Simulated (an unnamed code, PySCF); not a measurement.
Wanted: the gas-phase enthalpy of formation of C1=CCC=C1 at 298 K. Reaction (SMILES): C1=CCC=C1 + 5 C (CH4) -> 2 C=C (C2H4) [ethene] + 3 CC (C2H6); bond separation energy.

Each molecule is optimised on its own at B3LYP-D3(BJ)/def2-TZVP (unnamed code), one conformer each, not searched for the lowest. Valence correlation only, unless marked. UHF or UKS for open shells. Spin-orbit coupling is left out. Non-relativistic. CBS marks a two-point X^-3 extrapolation of the correlation energy; Hartree-Fock from the larger set. The bracket is a focal-point correction in the basis named. Unstable Hartree-Fock reference: C1=CCC=C1. Thermal terms are rigid-rotor harmonic-oscillator values from B3LYP-D3(BJ) frequencies (unnamed code or PySCF) at 298.15 K and 1 atm. 1 Eh = 627.5095 kcal/mol. PBE is always shown; the other two functionals were drawn at random. The atomisation route leaves out scalar relativity and anharmonic zero-point terms, the atoms' spin-orbit terms, and in the frozen-core level the core correlation. Atomic data: G2/97 table in ASE.

Tabulated enthalpies of formation of the partners: C (CH4) -17.8 kcal/mol, ATcT 1.112; C=C (C2H4) 12.6 kcal/mol, ATcT 1.112; CC (C2H6) -20.0 kcal/mol, ATcT 1.112.

```
level                                                       computed ΔH of the reaction (kcal/mol)  ΔHf by atomisation and measured atoms (kcal/mol)
----------------------------------------------------------  --------------------------------------  ------------------------------------------------
PBE/def2-TZVPD (unnamed code)                                                                       23.5                                               1.6
r2SCAN-D4/def2-TZVPD (unnamed code + dftd4)                                                         24.3                                              28.4
wB97X-V/def2-TZVPD (unnamed code)                                                                   20.4                                              34.5
RI-MP2/CBS(cc-pVTZ,cc-pVQZ)+[CCSD(T)-MP2]/cc-pVTZ (unnamed code)                                    21.3                                              35.3
```

Question: Derive ΔHf from the reaction at each level, and compare how far the levels part by the two routes.

Answer: 
The partners sum to 54.2 kcal/mol (products minus other reactants), so ΔHf = (54.2 - ΔH):
- PBE/def2-TZVPD: 30.7
- r2SCAN-D4/def2-TZVPD: 29.9
- wB97X-V/def2-TZVPD: 33.8
- RI-MP2/CBS(cc-pVTZ,cc-pVQZ)+[CCSD(T)-MP2]/cc-pVTZ: 32.9
All levels span 3.9 kcal/mol by the reaction and 33.7 by atomisation; without PBE they span 3.9 and 6.9. The target has no sound value in the tables used.
